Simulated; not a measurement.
System: 2H MoSe₂. Method: r²SCAN+rVV10 (plane waves, PAW).

Rigid layers of the crystal as relaxed at this level are moved apart or together:

| run | k mesh | layer repeat (Å) | energy against free layers (meV/Å²) | gap on the mesh (eV) |
|---|---|---|---|---|
| 1 | 12×12×4 | 6.165 | -17.69 | 0.690 |
| 2 | 12×12×4 | 6.315 | -21.27 | 0.826 |
| 3 | 12×12×4 | 6.465 | -22.72 | 0.950 |
| 4 | 12×12×4 | 6.665 | -22.60 | 1.101 |
| 5 | 12×12×4 | 6.965 | -20.23 | 1.294 |
| 6 | 12×12×4 | 7.465 | -14.95 | 1.527 |
| 7 | 12×12×2 | 8.465 | -7.42 | 1.562 |
| 8 | 12×12×2 | 10.465 | -2.36 | 1.567 |

The lowest energy of these points lies at a layer repeat of 6.46 Å.

Spin–orbit coupling is not included.
